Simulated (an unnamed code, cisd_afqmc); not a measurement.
System: C2H6S, charge 0, singlet. C2H6S (methylsulfanylmethane, SMILES CSC).
B3LYP-D3(BJ)/def2-TZVP minimum from the unnamed code:
```xyz
9

C      0.0016     1.3789    -0.5167
S      0.0002     0.0021     0.6601
C     -0.0019    -1.3822    -0.5079
H      0.0029     2.2993     0.0655
H      0.8930     1.3571    -1.1446
H     -0.8903     1.3593    -1.1440
H     -0.0029    -2.2988     0.0802
H     -0.8938    -1.3644    -1.1353
H      0.8895    -1.3666    -1.1359
```
Charge 0, spin multiplicity 1.

Atomisation energy term by term, kcal/mol (programs: unnamed code, cisd_afqmc). Open shells are spin-unrestricted; no spin-orbit coupling. Correlated methods leave the cores frozen. Rows without X2C or -DK are non-relativistic. The Monte Carlo rows (phaseless AFQMC, CISD trial, step 0.005/hartree) carry one-sigma bars that omit the constraint's bias. Outlying blocks are dropped, and bars are widened where a walk drifts. Over all cases where full CI ran beside it in this data, AFQMC minus full CI had a median of +0.1 mEh and passed +0.4 mEh in a tenth of the cases. CBS(X,Y): correlation extrapolated as X^-3, Hartree-Fock from the larger set. A bracket is a step between two methods taken in the basis named. '+ core + X2C': CCSD(T) terms for core correlation (cc-pwCVTZ, 1s frozen past Ne) and scalar relativity (cc-pVTZ-DK). Where a partner has so few electrons that a lower coupled-cluster level is exact, that level stands in.

```json
[
 {"term": "Hartree-Fock", "basis": "cc-pV(Q+d)Z", "kcal/mol": "573.78"},
 {"term": "CCSD correlation", "basis": "CBS(cc-pV(T+d)Z,cc-pV(Q+d)Z)", "kcal/mol": "183.53"},
 {"term": "(T)", "basis": "CBS(cc-pV(T+d)Z,cc-pV(Q+d)Z)", "kcal/mol": "10.53"},
 {"term": "CCSDT(Q) - CCSD(T)", "basis": "cc-pV(D+d)Z", "kcal/mol": "0.44"},
 {"term": "core correlation", "basis": "cc-pwCVTZ", "kcal/mol": "2.61"},
 {"term": "scalar relativity", "basis": "X2C, cc-pVTZ-DK", "kcal/mol": "-0.77"},
 {"term": "minus zero-point energy", "basis": "B3LYP-D3(BJ)/def2-TZVP, harmonic", "kcal/mol": "-47.32"},
 {"term": "sum: D0", "basis": "", "kcal/mol": "722.8"}
]
```

The step beyond CCSD(T) by other levels: AFQMC/CISD in cc-pV(D+d)Z 0.27 ± 0.28 kcal/mol.
